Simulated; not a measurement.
Species: ClF, charge 0, singlet. ClF (SMILES FCl).
B3LYP-D3(BJ)/def2-TZVP minimum from the program:
```xyz
2

F      0.0000     0.0000    -1.0729
Cl     0.0000     0.0000     0.5680
```

Total energies in hartree. UHF or UKS for unpaired electrons; spin-orbit terms are left out. Correlated methods leave the cores frozen. No relativity.

```tsv
species	HF/cc-pV(T+d)Z	CCSD(T)/cc-pV(T+d)Z	HF/cc-pV(Q+d)Z	CCSD(T)/cc-pV(Q+d)Z	CCSDT(Q)/cc-pV(Q+d)Z
1: ClF (SMILES FCl)	-558.90189	-559.38308	-558.91542	-559.44007	-559.44174
2: F (doublet)	-99.40552	-99.62036	-99.41377	-99.65026	-99.65054
3: Cl (doublet)	-459.48556	-459.67356	-459.48916	-459.69449	-459.69547
```

Q: Work out the enthalpy of formation at 298 K (by atomisation, with harmonic B3LYP-D3(BJ) thermal terms and the atoms' measured values of the G2/97 table; no spin-orbit terms) in kJ/mol: take Hartree-Fock from cc-pV(Q+d)Z, extrapolate the CCSD(T) correlation energy as X^-3 (X = 3, 4), and add CCSDT(Q) - CCSD(T) in cc-pV(Q+d)Z. The further terms named in the bracket sum to +0.07674 hartree. 1 hartree = 2625.5 kJ/mol.

A: 
Species 1: correlation (64·(-0.52465) - 27·(-0.48119))/37 = -0.55636; step -0.00167; E1 = -558.91542 + (-0.55636) + (-0.00167) = -559.47345
Species 2: correlation (64·(-0.23649) - 27·(-0.21484))/37 = -0.25229; step -0.00028; E2 = -99.41377 + (-0.25229) + (-0.00028) = -99.66634
Species 3: correlation (64·(-0.20533) - 27·(-0.18800))/37 = -0.21798; step -0.00098; E3 = -459.48916 + (-0.21798) + (-0.00098) = -459.70812
+1·E1 -1·E2 -1·E3 +0.07674 = -0.02225 hartree = -58.4 kJ/mol. Measured: -13.3 kcal/mol, -55.7 kJ/mol (Active Thermochemical Tables 1.112 (ions: stationary electron), as tabulated in the package chemicals); atomic spin-orbit terms, which the calculations lack, would raise the computed values. The composite differs from it by -2.7 kJ/mol; core, relativistic and spin-orbit terms are not in it.
